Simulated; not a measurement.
# Nudged elastic band run: BH8NSi

input.yaml

```yaml
crystal:
  periodic: [false, false, false]
  atoms:
    - { symbol: B, position_ang: [0.139793, -0.297326, 0.014549] }
    - { symbol: H, position_ang: [0.396873, 0.692264, 0.678769] }
    - { symbol: H, position_ang: [1.110107, -0.752494, -0.57325] }
    - { symbol: H, position_ang: [-0.849692, -0.184015, -0.687321] }
    - { symbol: "N", position_ang: [-0.269229, -1.491207, 1.162747] }
    - { symbol: H, position_ang: [-0.718802, -2.248394, 0.669082] }
    - { symbol: Si, position_ang: [1.187425, -2.087467, 2.070043] }
    - { symbol: H, position_ang: [1.9412, -2.951351, 1.14061] }
    - { symbol: H, position_ang: [1.952193, -0.913019, 2.525576] }
    - { symbol: H, position_ang: [0.708922, -2.878471, 3.233206] }
    - { symbol: H, position_ang: [-0.973292, -1.103523, 1.772988] }
basis:
  gaussian: { orbitals: cc-pVDZ }
hamiltonian:
  xc: hf
neb:
  order_check: false
  images: 9
  f_tol: 0.03
  max_iterations: 60
  final_atoms:
    - { symbol: B, position_ang: [0.47011262, -0.96949499, -0.37140759] }
    - { symbol: H, position_ang: [-1.75887726, 1.75534195, 2.10349686] }
    - { symbol: H, position_ang: [1.44013751, -0.26122226, -0.33066396] }
    - { symbol: H, position_ang: [-0.39137598, -0.7792359, -1.18843985] }
    - { symbol: "N", position_ang: [0.34188079, -2.0272537, 0.54269326] }
    - { symbol: H, position_ang: [-0.49155558, -2.58123449, 0.45803184] }
    - { symbol: Si, position_ang: [1.45940566, -2.50352798, 1.82129557] }
    - { symbol: H, position_ang: [1.87872967, -3.91806764, 1.63513136] }
    - { symbol: H, position_ang: [2.63558683, -1.60674179, 1.76636734] }
    - { symbol: H, position_ang: [0.79927726, -2.4013791, 3.15021668] }
    - { symbol: H, position_ang: [-1.75782354, 1.07781288, 2.42027748] }
  initial_path:
    images:
      - { positions_ang: [[0.139793, -0.297326, 0.014549], [0.396873, 0.692264, 0.678769], [1.110107, -0.752494, -0.57325], [-0.849692, -0.184015, -0.687321], [-0.269229, -1.491207, 1.162747], [-0.718802, -2.248394, 0.669082], [1.187425, -2.087467, 2.070043], [1.9412, -2.951351, 1.14061], [1.952193, -0.913019, 2.525576], [0.708922, -2.878471, 3.233206], [-0.973292, -1.103523, 1.772988]] }
      - { positions_ang: [[0.0859998, -0.2465256, 0.01303845], [0.29584836, 0.54523801, 0.85238601], [1.06588195, -0.59218106, -0.57898407], [-0.91245267, -0.17442654, -0.66465225], [-0.19272704, -1.54956867, 1.04771226], [-0.64343743, -2.31564879, 0.54817534], [1.17666418, -2.09358828, 2.06742361], [1.8425414, -3.06959225, 1.33600908], [2.03628436, -1.00043401, 2.41553607], [0.64713535, -2.64894051, 3.23824662], [-0.77624027, -1.06933529, 1.73210788]] }
      - { positions_ang: [[0.03220661, -0.19572521, 0.0115279], [0.19482373, 0.39821202, 1.02600302], [1.02165689, -0.43186812, -0.58471814], [-0.97521333, -0.16483808, -0.6419835], [-0.11622509, -1.60793033, 0.93267752], [-0.56807285, -2.38290359, 0.42726868], [1.16590336, -2.09970957, 2.06480422], [1.7438828, -3.1878335, 1.53140815], [2.12037572, -1.08784902, 2.30549614], [0.5853487, -2.41941003, 3.24328724], [-0.57918853, -1.03514759, 1.69122776]] }
      - { positions_ang: [[-0.02158659, -0.14492481, 0.01001735], [0.09379909, 0.25118603, 1.19962003], [0.97743184, -0.27155517, -0.59045221], [-1.037974, -0.15524962, -0.61931475], [-0.03972313, -1.666292, 0.81764277], [-0.49270828, -2.45015838, 0.30636202], [1.15514254, -2.10583085, 2.06218483], [1.6452242, -3.30607475, 1.72680723], [2.20446708, -1.17526403, 2.19545621], [0.52356205, -2.18987954, 3.24832787], [-0.3821368, -1.00095988, 1.65034764]] }
      - { positions_ang: [[-0.07537979, -0.09412441, 0.0085068], [-0.00722554, 0.10416004, 1.37323704], [0.93320679, -0.11124223, -0.59618628], [-1.10073466, -0.14566116, -0.596646], [0.03677882, -1.72465366, 0.70260803], [-0.4173437, -2.51741317, 0.18545537], [1.14438173, -2.11195213, 2.05956544], [1.5465656, -3.424316, 1.92220631], [2.28855844, -1.26267904, 2.08541628], [0.4617754, -1.96034906, 3.25336849], [-0.18508507, -0.96677218, 1.60946752]] }
      - { positions_ang: [[-0.12917299, -0.04332401, 0.00699626], [-0.10825018, -0.04286595, 1.54685405], [0.88898173, 0.04907071, -0.60192035], [-1.16349533, -0.13607269, -0.57397725], [0.11328078, -1.78301533, 0.58757329], [-0.34197913, -2.58466796, 0.06454871], [1.13362091, -2.11807341, 2.05694605], [1.447907, -3.54255725, 2.11760539], [2.3726498, -1.35009405, 1.97537635], [0.39998875, -1.73081857, 3.25840911], [0.01196666, -0.93258447, 1.5685874]] }
      - { positions_ang: [[-0.00931587, -0.22855821, -0.06868451], [-0.43837559, 0.31677563, 1.65818261], [0.99921289, -0.01298788, -0.54766907], [-1.00907146, -0.26470533, -0.69686977], [0.15900078, -1.831863, 0.57859728], [-0.37189442, -2.58398127, 0.14324534], [1.19877786, -2.19516433, 2.00981595], [1.53407154, -3.61765933, 2.02111058], [2.4252372, -1.4014236, 1.93357455], [0.47984645, -1.86493068, 3.23677063], [-0.34199138, -0.530505, 1.73892542]] }
      - { positions_ang: [[0.11054126, -0.4137924, -0.14436528], [-0.76850101, 0.67641721, 1.76951118], [1.10944404, -0.07504648, -0.49341779], [-0.85464759, -0.39333797, -0.81976229], [0.20472078, -1.88071068, 0.56962128], [-0.40180971, -2.58329457, 0.22194196], [1.26393481, -2.27225524, 1.96268586], [1.62023607, -3.69276141, 1.92461578], [2.47782461, -1.45275315, 1.89177274], [0.55970415, -1.99904278, 3.21513214], [-0.69594942, -0.12842553, 1.90926343]] }
      - { positions_ang: [[0.23039838, -0.5990266, -0.22004605], [-1.09862643, 1.03605879, 1.88083974], [1.2196752, -0.13710507, -0.43916651], [-0.70022372, -0.52197062, -0.94265481], [0.25044079, -1.92955835, 0.56064527], [-0.431725, -2.58260788, 0.30063859], [1.32909176, -2.34934615, 1.91555576], [1.7064006, -3.76786348, 1.82812097], [2.53041201, -1.50408269, 1.84997094], [0.63956186, -2.13315489, 3.19349365], [-1.04990746, 0.27365394, 2.07960145]] }
      - { positions_ang: [[0.3502555, -0.78426079, -0.29572682], [-1.42875184, 1.39570037, 1.9921683], [1.32990635, -0.19916367, -0.38491524], [-0.54579985, -0.65060326, -1.06554733], [0.29616079, -1.97840603, 0.55166927], [-0.46164029, -2.58192118, 0.37933522], [1.39424871, -2.42643707, 1.86842567], [1.79256514, -3.84296556, 1.73162617], [2.58299942, -1.55541224, 1.80816914], [0.71941956, -2.26726699, 3.17185517], [-1.4038655, 0.67573341, 2.24993946]] }
      - { positions_ang: [[0.47011262, -0.96949499, -0.37140759], [-1.75887726, 1.75534195, 2.10349686], [1.44013751, -0.26122226, -0.33066396], [-0.39137598, -0.7792359, -1.18843985], [0.34188079, -2.0272537, 0.54269326], [-0.49155558, -2.58123449, 0.45803184], [1.45940566, -2.50352798, 1.82129557], [1.87872967, -3.91806764, 1.63513136], [2.63558683, -1.60674179, 1.76636734], [0.79927726, -2.4013791, 3.15021668], [-1.75782354, 1.07781288, 2.42027748]] }
```

Command:

```bash
$ dft run input.yaml --threads 1 --pin off --max-ram 2048MiB --backend cpu --events-out ev --progress --plain --runs-dir out
```

Output, in part (warnings, iteration lines, the closing report on the highest movable image, with atoms numbered from 0):

```
NEB end point (image 0): max|allowed force component| = 2.757e-2 eV/Å (the criterion of neb.relax_end_points is 1.000e-2)
NEB end point (image 10): max|allowed force component| = 1.269e-2 eV/Å (the criterion of neb.relax_end_points is 1.000e-2)
NEB iter   1: max|band force component| = 7.209e0 eV/Å  barrier→ = 5.6142 eV  barrier← = 5.9330 eV  Δτ_max = 0.2000 Å  (362 SCF iters)
NEB iter   2: max|band force component| = 3.876e0 eV/Å  barrier→ = 3.5209 eV  barrier← = 3.8397 eV  Δτ_max = 0.2000 Å  (272 SCF iters)
NEB iter   3: max|band force component| = 2.507e0 eV/Å  barrier→ = 2.8773 eV  barrier← = 3.1961 eV  Δτ_max = 0.2000 Å  (268 SCF iters)
NEB iter   4: max|band force component| = 2.965e0 eV/Å  barrier→ = 2.6140 eV  barrier← = 2.9328 eV  Δτ_max = 0.1010 Å  (269 SCF iters)
NEB iter   5: max|band force component| = 1.454e0 eV/Å  barrier→ = 2.0299 eV  barrier← = 2.3487 eV  Δτ_max = 0.1962 Å  (270 SCF iters)
NEB iter   6: max|band force component| = 7.589e-1 eV/Å  barrier→ = 2.1523 eV  barrier← = 2.4711 eV  Δτ_max = 0.1966 Å  (272 SCF iters)
NEB iter   7: max|band force component| = 6.369e-1 eV/Å  barrier→ = 2.2752 eV  barrier← = 2.5940 eV  Δτ_max = 0.1998 Å  (255 SCF iters)
NEB iter   8: max|band force component| = 1.728e0 eV/Å  barrier→ = 1.9262 eV  barrier← = 2.2450 eV  Δτ_max = 0.1005 Å  (248 SCF iters)
NEB iter   9: max|band force component| = 1.061e0 eV/Å  barrier→ = 1.6819 eV  barrier← = 2.0007 eV  Δτ_max = 0.1004 Å  (258 SCF iters)
NEB iter  10: max|band force component| = 9.107e-1 eV/Å  barrier→ = 1.4581 eV  barrier← = 1.7769 eV  Δτ_max = 0.1004 Å  (270 SCF iters)
NEB iter  11: max|band force component| = 1.396e0 eV/Å  barrier→ = 1.1762 eV  barrier← = 1.4950 eV  Δτ_max = 0.0495 Å  (269 SCF iters)
NEB iter  12: max|band force component| = 1.255e0 eV/Å  barrier→ = 1.0422 eV  barrier← = 1.3610 eV  Δτ_max = 0.0500 Å  (246 SCF iters)
NEB iter  13: max|band force component| = 1.017e0 eV/Å  barrier→ = 0.9242 eV  barrier← = 1.2430 eV  Δτ_max = 0.0983 Å  (242 SCF iters)
NEB iter  14: max|band force component| = 1.013e0 eV/Å  barrier→ = 1.0911 eV  barrier← = 1.4099 eV  Δτ_max = 0.1956 Å  (241 SCF iters)
NEB iter  15: max|band force component| = 7.409e-1 eV/Å  barrier→ = 1.5743 eV  barrier← = 1.8931 eV  Δτ_max = 0.1944 Å  (264 SCF iters)
NEB iter  16: max|band force component| = 8.265e-1 eV/Å  barrier→ = 1.9093 eV  barrier← = 2.2281 eV  Δτ_max = 0.1001 Å  (256 SCF iters)
NEB iter  17: max|band force component| = 1.970e0 eV/Å  barrier→ = 1.7522 eV  barrier← = 2.0710 eV  CI = image 6  Δτ_max = 0.1003 Å  (248 SCF iters)
NEB iter  18: max|band force component| = 1.040e0 eV/Å  barrier→ = 1.9923 eV  barrier← = 2.3111 eV  CI = image 6  Δτ_max = 0.2000 Å  (254 SCF iters)
NEB iter  19: max|band force component| = 4.854e-1 eV/Å  barrier→ = 1.9652 eV  barrier← = 2.2840 eV  CI = image 6  Δτ_max = 0.1739 Å  (259 SCF iters)
NEB iter  20: max|band force component| = 2.748e-1 eV/Å  barrier→ = 1.9396 eV  barrier← = 2.2584 eV  CI = image 6  Δτ_max = 0.1047 Å  (260 SCF iters)
NEB iter  21: max|band force component| = 2.003e-1 eV/Å  barrier→ = 1.9296 eV  barrier← = 2.2484 eV  CI = image 6  Δτ_max = 0.1147 Å  (254 SCF iters)
NEB iter  22: max|band force component| = 1.287e-1 eV/Å  barrier→ = 1.9181 eV  barrier← = 2.2369 eV  CI = image 6  Δτ_max = 0.0969 Å  (252 SCF iters)
NEB iter  23: max|band force component| = 1.043e-1 eV/Å  barrier→ = 1.9147 eV  barrier← = 2.2335 eV  CI = image 6  Δτ_max = 0.0867 Å  (249 SCF iters)
NEB iter  24: max|band force component| = 5.511e-2 eV/Å  barrier→ = 1.9127 eV  barrier← = 2.2315 eV  CI = image 6  Δτ_max = 0.0886 Å  (247 SCF iters)
NEB iter  25: max|band force component| = 1.490e-1 eV/Å  barrier→ = 1.9110 eV  barrier← = 2.2298 eV  CI = image 6  Δτ_max = 0.0444 Å  (255 SCF iters)
NEB iter  26: max|band force component| = 3.525e-1 eV/Å  barrier→ = 1.9105 eV  barrier← = 2.2293 eV  CI = image 6  Δτ_max = 0.0222 Å  (244 SCF iters)
NEB iter  27: max|band force component| = 1.016e-1 eV/Å  barrier→ = 1.9103 eV  barrier← = 2.2291 eV  CI = image 6  Δτ_max = 0.0443 Å  (215 SCF iters)
NEB iter  28: max|band force component| = 4.804e-2 eV/Å  barrier→ = 1.9102 eV  barrier← = 2.2290 eV  CI = image 6  Δτ_max = 0.0884 Å  (201 SCF iters)
NEB iter  29: max|band force component| = 8.483e-2 eV/Å  barrier→ = 1.9102 eV  barrier← = 2.2290 eV  CI = image 6  Δτ_max = 0.0442 Å  (209 SCF iters)
NEB iter  30: max|band force component| = 3.625e-2 eV/Å  barrier→ = 1.9102 eV  barrier← = 2.2290 eV  CI = image 6  Δτ_max = 0.0323 Å  (198 SCF iters)
NEB iter  31: max|band force component| = 2.653e-2 eV/Å  barrier→ = 1.9102 eV  barrier← = 2.2290 eV  CI = image 6  Δτ_max = 0.0000 Å  (488 SCF iters)
Total energy: -10140.44491657 eV, -372.6544772437 hartree
Atom 0 at    -0.034127    -0.243852     0.265014 Å, force    -0.001405    -0.000758     0.002655 eV/Å
Atom 1 at    -1.127311     0.149897     1.003728 Å, force     0.001085    -0.000814    -0.000132 eV/Å
Atom 2 at     0.847969     0.478329     0.646106 Å, force     0.000086     0.000180    -0.000448 eV/Å
Atom 3 at    -0.402559    -0.198672    -0.876402 Å, force    -0.000498     0.000069    -0.000112 eV/Å
Atom 4 at     0.036001    -1.723972     0.883964 Å, force     0.002309     0.000066     0.000119 eV/Å
Atom 5 at    -0.369156    -2.420541     0.284700 Å, force    -0.000556    -0.001514    -0.001459 eV/Å
Atom 6 at     1.363732    -2.251273     1.915166 Å, force    -0.001843     0.000664    -0.001103 eV/Å
Atom 7 at     1.102173    -3.654321     2.330274 Å, force     0.000020     0.000179     0.000131 eV/Å
Atom 8 at     2.673170    -2.188859     1.214125 Å, force     0.000050    -0.000192     0.000260 eV/Å
Atom 9 at     1.408638    -1.367447     3.105520 Å, force    -0.000105     0.000468     0.000387 eV/Å
Atom 10 at    -0.873032    -0.794293     1.234804 Å, force     0.000857     0.001650    -0.000297 eV/Å
Dipole moment:    -0.147750    -0.355615     0.115119 e Å
```

It converged. The profile has 2 maxima (images 1, 6) with wells between them (image 3): this band takes more than one step, which may be the mechanism or a detour left from its start path. Neighbouring images differ by up to 2.0 eV, so the band resolves the path poorly. A vibrational analysis at the climbing image gives one clearly imaginary mode, 1825i cm⁻¹: a first-order saddle point. The orbitals stay closed-shell, which can raise the energy where a bond breaks towards radicals; this wasn't checked here.

Final band (atoms are numbered from 1 in the order of the input):

| image | path coordinate (Å) | energy (eV) | B1–H2 (Å) | N5–H11 (Å) | H2–H11 (Å) |
| --- | --- | --- | --- | --- | --- |
| 0 | 0.00 | 0.00 | 1.22 | 1.01 | 2.51 |
| 1 | 1.14 | 0.04 | 1.22 | 1.01 | 2.55 |
| 2 | 2.28 | 0.03 | 1.22 | 1.01 | 2.62 |
| 3 | 3.42 | 0.00 | 1.22 | 1.01 | 2.62 |
| 4 | 4.56 | 0.00 | 1.22 | 1.01 | 2.46 |
| 5 | 5.70 | 0.05 | 1.22 | 1.01 | 2.26 |
| 6 | 6.84 | 1.91 | 1.38 | 1.35 | 1.00 |
| 7 | 8.19 | -0.14 | 2.54 | 2.57 | 0.75 |
| 8 | 9.55 | -0.30 | 3.68 | 3.55 | 0.75 |
| 9 | 10.91 | -0.32 | 4.21 | 3.54 | 0.75 |
| 10 | 12.26 | -0.32 | 4.30 | 4.19 | 0.75 |

Run time: 6.5 min on 1 thread of Arm Neoverse V1 (shared host), peak memory 0.16 GiB.
